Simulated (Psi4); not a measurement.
# Si2NH7 (SMILES [SiH3]N[SiH3]): HF/3-21G

What is the vertical ionisation energy of Si2NH7 at HF/3-21G? 

The results are computed with Psi4 1.11.

### 1 The system as given

Si2NH7 has 10 atoms, charge 0, and is taken as a singlet. SMILES: `[SiH3]N[SiH3]`. Geometry: relaxed at PBE0-D4/def2-TZVP.

Bond lengths: Si1–N2 1.726 Å, N2–Si3 1.726 Å, Si1–H4 1.484 Å, Si1–H5 1.490 Å, Si1–H6 1.488 Å, N2–H7 1.011 Å, Si3–H8 1.484 Å, Si3–H9 1.488 Å, Si3–H10 1.490 Å. Some angles: Si1–N2–Si3 128.9°, Si1–N2–H7 115.5°, Si3–N2–H7 115.5°, N2–Si1–H4 107.4°, N2–Si1–H5 112.6°, N2–Si1–H6 110.9°, N2–Si3–H8 107.4°, N2–Si3–H9 110.9°, N2–Si3–H10 112.6°, H4–Si1–H5 109.0°.

### 2 The energy at HF/3-21G

The input, input.in:

```
memory 2200 MB

molecule system {
  0 1
  Si    -1.042800     0.758390    -0.879990
  N      0.119990     0.500410     0.368670
  Si     0.995830    -0.935260     0.755390
  H     -1.373610    -0.567260    -1.458240
  H     -0.532280     1.645360    -1.962590
  H     -2.274280     1.393560    -0.336440
  H      0.361990     1.317290     0.912940
  H      0.403090    -2.042290    -0.034740
  H      0.897240    -1.243020     2.208320
  H      2.444830    -0.827180     0.426680
  symmetry c1
}

set globals {
  puream        true
  e_convergence 1e-09
  d_convergence 1e-08
  scf_type      pk
}

result, w = energy("scf/3-21G", return_wfn=True)
print_variables()
```

Started as:

```bash
psi4 -n 1 input.in input.out
```

input.out:

```text
Psi4 1.11 release

   => Loading Basis Set <=

    Name: 3-21G
    Role: ORBITAL
    Keyword: BASIS

         ---------------------------------------------------------
                                   SCF
                              RHF Reference
                        1 Threads,   2098 MiB Core
         ---------------------------------------------------------

  ==> Geometry <==

    Molecular point group: c1
    Full point group: C1

    Geometry (in Angstrom), charge = 0, multiplicity = 1:

       Center              X                  Y                   Z               Mass
    ------------   -----------------  -----------------  -----------------  -----------------
         SI          -1.046598919098     0.735887867159    -0.898566506539    27.976926534650
         N            0.116191080902     0.477907867159     0.350093493461    14.003074004430
         SI           0.992031080902    -0.957762132841     0.736813493461    27.976926534650
         H           -1.377408919098    -0.589762132841    -1.476816506539     1.007825032230
         H           -0.536078919098     1.622857867159    -1.981166506539     1.007825032230
         H           -2.278078919098     1.371057867159    -0.355016506539     1.007825032230
         H            0.358191080902     1.294787867159     0.894363493461     1.007825032230
         H            0.399291080902    -2.064792132841    -0.053316506539     1.007825032230
         H            0.893441080902    -1.265522132841     2.189743493461     1.007825032230
         H            2.441031080902    -0.849682132841     0.408103493461     1.007825032230

  Running in c1 symmetry.

  Rotational constants: A =      0.83942  B =      0.10069  C =      0.09581 [cm^-1]
  Rotational constants: A =  25165.10701  B =   3018.59781  C =   2872.44915 [MHz]
  Nuclear repulsion =  156.903590374845123

  Charge       = 0
  Multiplicity = 1
  Electrons    = 42
  Nalpha       = 21
  Nbeta        = 21

  ==> Algorithm <==

  SCF Algorithm Type is PK.
  DIIS enabled.
  MOM disabled.
  Fractional occupation disabled.
  Guess Type is SAD.
  Energy threshold   = 1.00e-09
  Density threshold  = 1.00e-08
  Integral threshold = 1.00e-12

  ==> Primary Basis <==

  Basis Set: 3-21G
    Blend: 3-21G
    Number of shells: 33
    Number of basis functions: 49
    Number of Cartesian functions: 49
    Spherical Harmonics?: true
    Max angular momentum: 1

  ==> Integral Setup <==

  Using in-core PK algorithm.
   Calculation information:
      Number of atoms:                  10
      Number of AO shells:              33
      Number of primitives:             60
      Number of atomic orbitals:        49
      Number of basis functions:        49

      Integral cutoff                 1.00e-12
      Number of threads:                 1

  Performing in-core PK
  Using 1501850 doubles for integral storage.
  We computed 137029 shell quartets total.
  Whereas there are 157641 unique shell quartets.

  ==> DiskJK: Disk-Based J/K Matrices <==

    J tasked:                  Yes
    K tasked:                  Yes
    wK tasked:                  No
    Memory [MiB]:             1573
    Schwarz Cutoff:          1E-12

  Minimum eigenvalue in the overlap matrix is 2.3169018725E-02.
  Reciprocal condition number of the overlap matrix is 5.6601335220E-03.
    Using symmetric orthogonalization.

  ==> Pre-Iterations <==

  SCF Guess: Superposition of Atomic Densities via on-the-fly atomic UHF (no occupation information).

   -------------------------
    Irrep   Nso     Nmo
   -------------------------
     A         49      49
   -------------------------
    Total      49      49
   -------------------------

  ==> Iterations <==

                        Total Energy        Delta E     RMS |[F,P]|

   @RHF iter SAD:  -632.19543057358749   -6.32195e+02   0.00000e+00
   @RHF iter   1:  -632.95771471141643   -7.62284e-01   7.32055e-03 ADIIS/DIIS
   @RHF iter   2:  -633.00810150986149   -5.03868e-02   4.14640e-03 ADIIS/DIIS
   @RHF iter   3:  -633.02574162835469   -1.76401e-02   5.42094e-04 ADIIS/DIIS
   @RHF iter   4:  -633.02639017180513   -6.48543e-04   5.94287e-05 DIIS
   @RHF iter   5:  -633.02640140503888   -1.12332e-05   1.09555e-05 DIIS
   @RHF iter   6:  -633.02640178832439   -3.83286e-07   2.39262e-06 DIIS
   @RHF iter   7:  -633.02640181104925   -2.27249e-08   4.17211e-07 DIIS
   @RHF iter   8:  -633.02640181174036   -6.91102e-10   7.59437e-08 DIIS
   @RHF iter   9:  -633.02640181176321   -2.28511e-11   1.50882e-08 DIIS
   @RHF iter  10:  -633.02640181176412   -9.09495e-13   1.79178e-09 DIIS
  Energy and wave function converged.

  ==> Post-Iterations <==

    Orbital Energies [Eh]
    ---------------------

    Doubly Occupied:

       1A    -68.314796     2A    -68.314737     3A    -15.459292
       4A     -6.121354     5A     -6.121209     6A     -4.217820
       7A     -4.217719     8A     -4.217166     9A     -4.217101
      10A     -4.216927    11A     -4.216811    12A     -1.129155
      13A     -0.751039    14A     -0.721935    15A     -0.604413
      16A     -0.524766    17A     -0.521965    18A     -0.481403
      19A     -0.475929    20A     -0.466115    21A     -0.380838

    Virtual:

      22A      0.152335    23A      0.205139    24A      0.209723
      25A      0.215068    26A      0.232050    27A      0.260150
      28A      0.286826    29A      0.327749    30A      0.342552
      31A      0.442102    32A      0.481899    33A      0.483499
      34A      0.504334    35A      0.506137    36A      0.540538
      37A      0.639480    38A      0.680134    39A      1.268556
      40A      1.322590    41A      1.338370    42A      1.348722
      43A      1.361775    44A      1.404815    45A      1.412423
      46A      1.485526    47A      1.644617    48A      1.703254
      49A      2.583871

    Final Occupation by Irrep:
              A
    DOCC [    21 ]
    NA   [    21 ]
    NB   [    21 ]

  @RHF Final Energy:  -633.02640181176412

   => Energetics <=

    Nuclear Repulsion Energy =            156.9035903748451233
    One-Electron Energy =               -1188.4750025197188279
    Two-Electron Energy =                 398.5450103331094738
    Total Energy =                       -633.0264018117641172

Computation Completed

Properties will be evaluated at   0.000000,   0.000000,   0.000000 [a0]

Properties computed using the SCF density matrix

 Multipole Moments:

 ------------------------------------------------------------------------------------
     Multipole            Electronic (a.u.)      Nuclear  (a.u.)        Total (a.u.)
 ------------------------------------------------------------------------------------

 L = 1.  Multiply by 2.5417464519 to convert [e a0] to [Debye]
 Dipole X            :          0.1868179           -0.0949107            0.0919071
 Dipole Y            :          0.7350353           -0.4571995            0.2778357
 Dipole Z            :          0.5284319           -0.3552558            0.1731761
 Magnitude           :                                                    0.3400435

 ------------------------------------------------------------------------------------

	total time  =          1 seconds =       0.02 minutes

  Variable Map:
  ----------------------------------------------------------------------------
  "CURRENT ENERGY"           =>    -633.026401811764
  "CURRENT REFERENCE ENERGY" =>    -633.026401811764
  "DD SOLVATION ENERGY"      =>       0.000000000000
  "HF KINETIC ENERGY"        =>     632.290637171103
  "HF POTENTIAL ENERGY"      =>   -1265.317038982867
  "HF TOTAL ENERGY"          =>    -633.026401811764
  "HF VIRIAL RATIO"          =>       2.001163649432
  "NUCLEAR REPULSION ENERGY" =>     156.903590374845
  "ONE-ELECTRON ENERGY"      =>   -1188.475002519719
  "PCM POLARIZATION ENERGY"  =>       0.000000000000
  "PE ENERGY"                =>       0.000000000000
  "SCF ITERATION ENERGY"     =>    -633.026401811764
  "SCF ITERATIONS"           =>      10.000000000000
  "SCF TOTAL ENERGY"         =>    -633.026401811764
  "TWO-ELECTRON ENERGY"      =>     398.545010333109

  Array Variable Map:
  ----------------------------------------------------------------------------
  "CURRENT DIPOLE"           =>       0.091907117178 ... 0.173176060166 1 by 3
  "SCF DIPOLE"               =>       0.091907117178 ... 0.173176060166 1 by 3
  "SCF TOTAL ENERGIES"       =>    -632.195430573587 ... -633.026401811764 1 by 11

    Psi4 run time: 0:00:01.30
```

Run time: 3.9 s. Hardware: 1 thread of Intel Xeon at 2.70GHz, shared host; peak memory 0.19 GiB.

(Part 1 of 2 ends here.)
